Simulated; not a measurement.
Species: AlH$_{3}$ (charge 0, singlet). 
Geometry from a B3LYP-D3(BJ)/def2-TZVP optimisation:
```xyz
4

Al     0.0000     0.0000     0.0000
H      0.6795    -0.4285     1.3607
H     -0.3300     1.5209    -0.2737
H     -0.3495    -1.0923    -1.0870
```

Parts of the frozen-core correlation energy in cc-pV(D+d)Z (hartree). Frozen orbitals: 5; correlated occupied orbitals by spin: 3 and 3; virtual: 30 and 30. No spin-orbit coupling. Non-relativistic.

```csv
term,value
reference (HF),-243.63639
MP2 opposite-spin,-0.07309
MP2 same-spin,-0.00379
CCSD correlation,-0.10118
(T),-0.00110
FCI minus CCSD(T),-0.00041
CCSDT minus CCSD(T),-0.00038
CCSDT(Q) minus CCSD(T),-0.00040
T1 diagnostic,0.009
largest doubles amplitude,0.035
```
